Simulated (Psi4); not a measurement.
# PBE0/def2-SVP (sweep point 4) run of CH2FN (SMILES [H]/N=C/F)

Aim: the vertical ionisation energy of CH2FN at PBE0/def2-SVP (sweep point 4), from 2 runs. Input form: a Python script.

The calculation is run with Psi4 1.11.

4 further runs of the same task are left out: 4 set aside as unsound or not needed.

## 1. The system as given

CH2FN: 5 atoms, total charge 0, spin state singlet. As SMILES, `[H]/N=C/F`. The coordinates come from a PBE0-D4/def2-TZVP relaxation.

Bond lengths: N1–C2 1.242 Å, C2–F3 1.328 Å, N1–H4 1.016 Å, C2–H5 1.092 Å. Angles: N1–C2–F3 120.0°, N1–C2–H5 129.8°, F3–C2–H5 110.2°, C2–N1–H4 110.6°.

## 2. A single-point energy at PBE0/def2-SVP (sweep point 4)

ch2fn.py

```python
import psi4

psi4.set_memory(1600000000)
psi4.set_num_threads(1)
psi4.set_output_file('run.log', False)

molecule = psi4.geometry("""
N     -0.719900    -0.454400    -0.439800
C      0.296500    -0.034500     0.137300
F      1.242400    -0.884800     0.520800
H     -1.343900     0.314100    -0.667300
H      0.574800     0.986000     0.407600
symmetry c1
""")

psi4.set_options({
    'puream': True,
    'scf_type': 'pk',
    'dft_radial_points': 99,
    'dft_spherical_points': 590,
    'd_convergence': 1e-05,
    'e_convergence': 1e-05,
})

e_tot, wfn = psi4.energy("pbe0/def2-SVP", return_wfn=True)
print(f'total energy {e_tot:.8f} hartree = {e_tot * 27.211386:.5f} eV')
```

The run is started by

```
$ python ch2fn.py
```

run.log:

```text
[...]
  Running in c1 symmetry.
[...]
  Nuclear repulsion =   68.557568990751790
[...]
  Multiplicity = 1
[...]
  Nalpha       = 12
  Nbeta        = 12
[...]
    Number of basis functions: 52
[...]
   @RKS iter   1:  -193.37602258156184   -2.07804e-01   1.11971e-02 DIIS/ADIIS
[...]
   @RKS iter   8:  -193.52747443314766   -1.40266e-07   1.36109e-06 DIIS
[...]
    Orbital Energies [Eh]
    ---------------------
    Doubly Occupied:
       1A    -24.790784     2A    -14.392083     3A    -10.360432
       4A     -1.254466     5A     -0.943439     6A     -0.655891
       7A     -0.582249     8A     -0.519208     9A     -0.497701
      10A     -0.420068    11A     -0.339279    12A     -0.313914
[...]
  @RKS Final Energy:  -193.52747443314766
   => Energetics <=
    Nuclear Repulsion Energy =             68.5575689907517898
    One-Electron Energy =                -401.4225546530771567
    Two-Electron Energy =                 157.0136513868807810
    DFT Exchange-Correlation Energy =     -17.6761401577030917
    Empirical Dispersion Energy =           0.0000000000000000
    VV10 Nonlocal Energy =                  0.0000000000000000
    Total Energy =                       -193.5274744331476597
[...]
 Multipole Moments:
 ------------------------------------------------------------------------------------
     Multipole            Electronic (a.u.)      Nuclear  (a.u.)        Total (a.u.)
 ------------------------------------------------------------------------------------
 L = 1.  Multiply by 2.5417464519 to convert [e a0] to [Debye]
 Dipole X            :          2.0694839           -2.2130093           -0.1435254
 Dipole Y            :         -1.4061681            2.4948084            1.0886403
 Dipole Z            :          0.8951869           -0.8346456            0.0605413
 Magnitude           :                                                    1.0997283
[...]
```

The script printed:

```text
total energy -193.52747443 hartree = -5266.15081 eV
```

Run time: 9.6 s. Hardware: 1 thread of Intel Xeon Platinum 8259CL at 2.50GHz (Skylake/Cascade Lake), shared host; peak memory 0.61 GiB.

## 3. The doublet cation

calc.py

```python
import psi4

psi4.set_memory(1600000000)
psi4.set_num_threads(1)
psi4.set_output_file('ch2fn.out', False)

geom = psi4.geometry("""
1 2
N     -0.719900    -0.454400    -0.439800
C      0.296500    -0.034500     0.137300
F      1.242400    -0.884800     0.520800
H     -1.343900     0.314100    -0.667300
H      0.574800     0.986000     0.407600
symmetry c1
""")

psi4.set_options({
    'reference': 'uks',
    'puream': True,
    'scf_type': 'pk',
    'dft_radial_points': 99,
    'dft_spherical_points': 590,
    'd_convergence': 1e-05,
    'e_convergence': 1e-05,
    'maxiter': 150,
})

energy_value, wavefunction = psi4.energy("pbe0/def2-SVP", return_wfn=True)
print(f'total energy {energy_value:.8f} hartree = {energy_value * 27.211386:.5f} eV')
```

The run is started by

```
$ python calc.py
```

ch2fn.out:

```text
[...]
  Running in c1 symmetry.
[...]
  Nuclear repulsion =   68.557568990751790
[...]
  Multiplicity = 2
[...]
  Nalpha       = 12
  Nbeta        = 11
[...]
    Number of basis functions: 52
[...]
   @UKS iter   1:  -193.05697508184474    1.11244e-01   5.88355e-03 ADIIS/DIIS
[...]
   @UKS iter   9:  -193.10773918929601   -1.32588e-06   4.77383e-06 DIIS
[...]
   @S^2 Observed:                7.610757001E-01
[...]
    Orbital Energies [Eh]
    ---------------------
    Alpha Occupied:
       1A    -25.091647     2A    -14.820224     3A    -10.702530
       4A     -1.550740     5A     -1.325685     6A     -0.975906
       7A     -0.922275     8A     -0.857148     9A     -0.795515
      10A     -0.752576    11A     -0.705019    12A     -0.687648
    Alpha Virtual:
      13A     -0.323973    14A     -0.185376    15A     -0.128570
      16A     -0.099374    17A      0.013361    18A      0.171209
      19A      0.199955    20A      0.203463    21A      0.281575
      22A      0.341315    23A      0.365989    24A      0.471676
      25A      0.471725    26A      0.635142    27A      0.710845
[...]
  @UKS Final Energy:  -193.10773918929601
   => Energetics <=
    Nuclear Repulsion Energy =             68.5575689907517898
    One-Electron Energy =                -393.4555077517679820
    Two-Electron Energy =                 149.1786696480527894
    DFT Exchange-Correlation Energy =     -17.3884700763326165
    Empirical Dispersion Energy =           0.0000000000000000
    VV10 Nonlocal Energy =                  0.0000000000000000
    Total Energy =                       -193.1077391892960122
[...]
 Multipole Moments:
 ------------------------------------------------------------------------------------
     Multipole            Electronic (a.u.)      Nuclear  (a.u.)        Total (a.u.)
 ------------------------------------------------------------------------------------
 L = 1.  Multiply by 2.5417464519 to convert [e a0] to [Debye]
 Dipole X            :          0.9843788           -2.2130093           -1.2286305
 Dipole Y            :         -1.1428285            2.4948084            1.3519798
 Dipole Z            :          0.3668953           -0.8346456           -0.4677503
 Magnitude           :                                                    1.8857818
[...]
```

The script printed:

```text
total energy -193.10773919 hartree = -5254.72923 eV
```

Wall time 13 s (1 thread of Intel Xeon Platinum 8259CL at 2.50GHz (Skylake/Cascade Lake), shared host); peak memory 0.61 GiB.

## 4. Summary of results

At PBE0/def2-SVP (sweep point 4):

```
                                          quantity          value
                       singlet CH2FN: total energy  -193.52747 Eh
                      singlet CH2FN: dipole moment         2.80 D
                        singlet CH2FN: HOMO energy       -8.54 eV
                        singlet CH2FN: LUMO energy        0.15 eV
                      singlet CH2FN: HOMO–LUMO gap        8.70 eV
                      doublet cation: total energy  -193.10774 Eh
doublet cation: HOMO energy (highest over α and β)      -18.16 eV
 doublet cation: LUMO energy (lowest over α and β)      -14.13 eV
                              doublet cation: ⟨S²⟩          0.761
vertical ionisation energy (to the doublet cation)      11.422 eV
```

In words: The vertical ionisation energy comes to 11.42 eV (1102 kJ/mol). −ε(HOMO) before ionisation, 8.54 eV, is 2.88 eV below this ionisation energy.
